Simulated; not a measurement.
The input, for the program:

```yaml
crystal:
  periodic: [false, false, false]
  atoms:
    - {symbol: N, position_ang: [-1.142099, -0.015822, -0.024626]}
    - {symbol: H, position_ang: [-1.439379, 0.952012, -0.024625]}
    - {symbol: H, position_ang: [-1.439378, -0.418121, 0.855634]}
    - {symbol: H, position_ang: [-0.097099, -0.015821, -0.024626]}
    - {symbol: F, position_ang: [0.999901, -0.015821, -0.024626]}
basis:
  gaussian: {orbitals: def2-SVP}
magnetization: {spin_polarized: false, initial_magnetization: 1}
correlation: {method: sc_nevpt2, electrons: outside_noble_gas, active_space: {window: {electrons: 3, orbitals: 3}, states: [{multiplicity: 3, weights: [-1, 1]}]}}
```

```sh
$ dft run in.yaml --threads 1 --pin off --events-out ev --progress --plain --max-ram 2393MiB
```

(1) One thing in this input was set wrong on purpose, beside settings that are merely unusual. What is the gravest fault, and what does the program do?

Results:

(1) Impossible set of states or weights. How the run ends: refused.
```
Error: set 0 asks for 2 states and needs as many positive weights; it has [-1.0, 1.0]
```

The run behind this (5 atoms in its input) lasted 0.03 s of wall time on one thread of Arm Neoverse V2. The host was shared, so the time is rough. The program was a development build.
